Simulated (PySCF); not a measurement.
Isomers of C4H4F2, one conformer each; single-point electronic energies without zero-point terms and without any empirical dispersion term.

Computed with PySCF at PBE0/pcSseg-1, non-relativistic, each on one gas-phase PBE0-D3(BJ)/def2-SVP geometry that isn't relaxed in the solvent. The solvent is an IEF-PCM continuum (cavity from Bondi-type radii × 1.2). Specific hydrogen bonds and non-electrostatic terms are outside this model.

```json
{"isomer": "`C#CC(C)(F)F`", "relative energy, gas (kcal/mol)": "0.0", "dipole (D)": "2.38"}
{"isomer": "`CC1=CC1(F)F`", "relative energy, gas (kcal/mol)": "1.9", "dipole (D)": "3.21"}
{"isomer": "`FCC1=C(F)C1`", "relative energy, gas (kcal/mol)": "26.1", "dipole (D)": "2.32"}
```

How do the relative energies look in chloroform (ε = 4.711)?

```
       isomer  relative energy, solvent (kcal/mol)  E(solvent) − E(gas) (kcal/mol)  dipole in solvent (D)
`C#CC(C)(F)F`                                  0.0                            -3.2                   2.75
`CC1=CC1(F)F`                                  1.9                            -3.2                   3.70
`FCC1=C(F)C1`                                 27.2                            -2.1                   2.74
```

The order is unchanged. Conformers: `[F:1][CH2:2][C:3]1=[C:4]([F:5])[CH2:6]1` with F1–C2–C3–C4 -2°. The gains span 1.1 kcal/mol, the gas-phase energies 26.1 kcal/mol.

Cost: 6 timed runs behind this (PBE0/pcSseg-1 NMR shielding; inputs of 10 atoms) needed 14 to 18 s of wall time each (median 15 s), on one thread of Arm Neoverse N1. The hosts were shared with other jobs.
